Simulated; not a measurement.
Basis-set extrapolation for `C=COCCO` (PBE0-D4/def2-TZVP geometry, frozen core). Multiplicity 1, RHF reference.

|  | def2-TZVPP | def2-QZVPP |
| --- | --- | --- |
| HF | -305.940239 | -305.954585 |
| MP2 correlation | -1.143062 | -1.224421 |
| CCSD(T) correlation | -1.231226 | not run |

Energies in hartree. Use E(X) = E(∞) + A·exp(−7.88·√X) for Hartree–Fock and E(X) = E(∞) + B·X^(−2.97) for correlation, with X = 3 and 4, and add CCSD(T) minus MP2 of the smaller set to the MP2 limit.

Question: What is the CCSD(T) energy at the basis-set limit?

Answer: HF limit: -305.954585 + (-0.014346) × 0.13774 = -305.95656. MP2 limit: -1.224421 + (-0.081359) × 0.74074 = -1.28469. Higher-order term: -1.231226 − (-1.143062) = -0.08816. Total: -307.32941 hartree, 414.7 kJ/mol below CCSD(T)/def2-TZVPP.

Wall-clock time of a run on this molecule: PBE0-D4/def2-TZVP relaxation, 9 s. It ran on one NVIDIA H100 GPU, with 2 threads of AMD EPYC 7R13. Shared host and GPU; development build.
